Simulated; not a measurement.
Molecule: C4H8O, net charge 0, singlet state. SMILES: CC(C)C=O
Coordinates optimised at B3LYP-D3(BJ)/def2-TZVP:
```
C
H 1 1.0995
C 1 1.5109 2 104.88
O 3 1.2031 1 125.47 2 120.13
H 3 1.1127 4 120.29 1 -179.51
C 1 1.5223 2 109.68 3 121.10
H 6 1.0896 1 111.26 2 -60.31
H 6 1.0910 7 108.64 1 -121.80
H 6 1.0910 7 107.43 8 -116.98
C 1 1.5357 2 107.29 3 -115.92
H 10 1.0904 1 110.34 2 -59.88
H 10 1.0919 11 107.93 1 -122.28
H 10 1.0920 11 108.02 12 -116.69
```

Wanted: enthalpy of formation at 298 K, in kcal/mol. Set-up: six Cartesian d functions in 6-31G* and its kin unless marked 5d; non-relativistic; no dispersion term unless named; no spin-orbit coupling; UHF or UKS for open shells. Ab initio and DFT rows: single points at B3LYP-D3(BJ) geometries, with unscaled harmonic terms from B3LYP/6-31G* at its own minima, enthalpies of formation by atomisation with measured atoms.

```csv
species,coefficient,"E at PBE/6-31G*, Eh","E at wB97M-V/def2-TZVPD, Eh","H(298 K) - E, kcal/mol"
CC(C)C=O,+1,-232.15286,-232.43759,75.61
C atom,-4,-37.78288,-37.84643,-
H atom,-8,-0.49743,-0.49411,-
O atom,-1,-74.97380,-75.07806,-
```

The atoms take no thermal term, since their enthalpies of formation at 0 K are used: the result is the sum of coefficient times E, plus the molecule's thermal term, plus number times (enthalpy of formation minus H(298) - H(0)) over the atoms. Measured values of the atoms (G2/97 table in ASE), kcal/mol:

```tsv
atom	number	enthalpy of formation of the gas at 0 K	H(298) - H(0) of the element's standard state
C	4	169.98	0.25
H	8	51.63	1.01
O	1	58.99	1.04
```

Measured values: CRC Handbook, as tabulated in the package chemicals; they hold spin-orbit and core effects, anharmonicity and other conformers.  Value to compare with, the measured value: -51.6 kcal/mol. 1 Eh = 627.5095 kcal/mol.

**Question.** Work the quantity out at each level, and compare with the measured value.

**Answer.** 
- PBE/6-31G*: the sum of coefficient times E is -2.06810 Eh, or -1297.75 kcal/mol; the thermal terms add 75.61; the atoms' measured terms add 1141.83. Result: -80.3 kcal/mol. Its error against the measured value is -28.7 kcal/mol.
- wB97M-V/def2-TZVPD: the sum of coefficient times E is -2.02093 Eh, or -1268.15 kcal/mol; the thermal terms add 75.61; the atoms' measured terms add 1141.83. Result: -50.7 kcal/mol. Its error against the measured value is 0.9 kcal/mol.
